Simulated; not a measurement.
`CCC(C)F` + H₂ → `CCCF` + CH₄  (hydrogenolysis of a C–C bond)

Isolated molecules relaxed with PBE0-D4/def2-TZVP; ΔE leaves out vibrations. CBS: MP2 limit from def2 TZ/QZ plus the TZ coupled-cluster correction, frozen cores. This one scheme is used for every species. DFT in def2-TZVPP. B3LYP here is the variant with VWN-RPA as its local correlation; programs differ in this. HSE06 is defined as in plane-wave codes. Each species was taken in one conformer, which may not be the lowest.

```tsv
level	ΔE (kJ/mol)	difference from CCSD(T)/CBS
LDA (SPW92)	-41.8	6.7
PBE-D4	-49.4	-0.9
revPBE-D4	-45.1	3.4
r2SCAN-D4	-49.2	-0.7
B97M-V	-54.7	-6.2
PBE0-D4	-51.7	-3.2
r2SCANh-D4	-50.1	-1.6
r2SCAN0-D4	-51.3	-2.8
HSE06-D4	-52.0	-3.5
BHLYP-D4	-56.8	-8.3
CAM-B3LYP-D4	-53.7	-5.2
ωB97X-V	-49.9	-1.4
ωB97M-V	-49.8	-1.3
B2PLYP	-56.9	-8.4
PBE-QIDH	-52.3	-3.8
PBE	-54.7	-6.2
revPBE	-60.1	-11.6
BLYP	-62.8	-14.3
PBE0	-56.3	-7.8
B3LYP	-62.3	-13.8
r2SCANh	-51.7	-3.2
r2SCAN0	-53.1	-4.6
HSE06	-56.3	-7.8
BHLYP	-62.7	-14.2
CAM-B3LYP	-58.3	-9.8
LC-ωPBE	-55.1	-6.6
RPA@PBE/def2-TZVPP	-49.0	-0.5
MP2/def2-SVP	-47.5	1.0
CCSD/def2-SVP	-53.4	-4.9
CCSD(T)/def2-SVP	-49.9	-1.4
HF/def2-TZVPP	-69.8	-21.3
MP2/def2-TZVPP	-47.4	1.1
SCS-MP2/def2-TZVPP	-51.6	-3.1
CCSD/def2-TZVPP	-54.2	-5.7
CCSD(T)/def2-TZVPP	-50.2	-1.7
HF/def2-QZVPP	-69.7	-21.2
MP2/def2-QZVPP	-46.4	2.1
SCS-MP2/def2-QZVPP	-50.7	-2.2
HF/CBS(def2)	-69.7	-21.2
CCSD/CBS(def2)	-52.4	-3.9
CCSD(T)/CBS	-48.5	0
```

(1) What do rigid-rotor, harmonic-oscillator terms from PBE0-D4/def2-TZVP frequencies (298.15 K, 1 bar) make of the CCSD(T)/CBS value? (Best estimate.)

Largest T1 diagnostic among the species: 0.010.

Results:

(1) The calculation gave: ΔZPE = +18.2 kJ/mol, ΔH = -32.5 kJ/mol, ΔS = 27 J/(mol·K), ΔG = -40.5 kJ/mol.

In def2-TZVPP, CCSD(T) changes the Hartree–Fock value by +19.6 kJ/mol (the triples alone add +3.9 kJ/mol) and MP2 changes it by +22.4 kJ/mol. The D4 term adds +8.3 kJ/mol with B3LYP and +4.6 kJ/mol with PBE0; it sums over pairs of atoms, weighted by their polarisabilities, and B3LYP, whose exchange is more repulsive, gets the larger term.

CCSD(T)/CBS has its own doubt, a few kJ/mol and more with outer-core shells, so smaller differences from it don't rank the levels.

Wall times of runs on species here (2 to 14 atoms): revPBE-D4/def2-TZVPP single point (4 runs), 0.1 to 2.5 s each on 2 to 4 threads; CAM-B3LYP-D4/def2-TZVPP single point (4 runs), 0.1 to 3.7 s each on 2 to 4 threads; r2SCANh-D4/def2-TZVPP single point (4 runs), 0.2 to 6 s each on 2 to 4 threads; wB97X-V/def2-TZVPP single point (4 runs), 0.15 to 8.5 s each on 2 to 4 threads; HSE06-D4/def2-TZVPP single point, 3.4 s on 4 threads; PBE0-D4/def2-TZVP vibrational analysis (4 runs), 0.15 s to 3.2 min each on 2 to 4 threads. The processor was Intel Xeon Platinum 8175M (where recorded). Some hosts were shared, so the times are rough. The program was a development build.
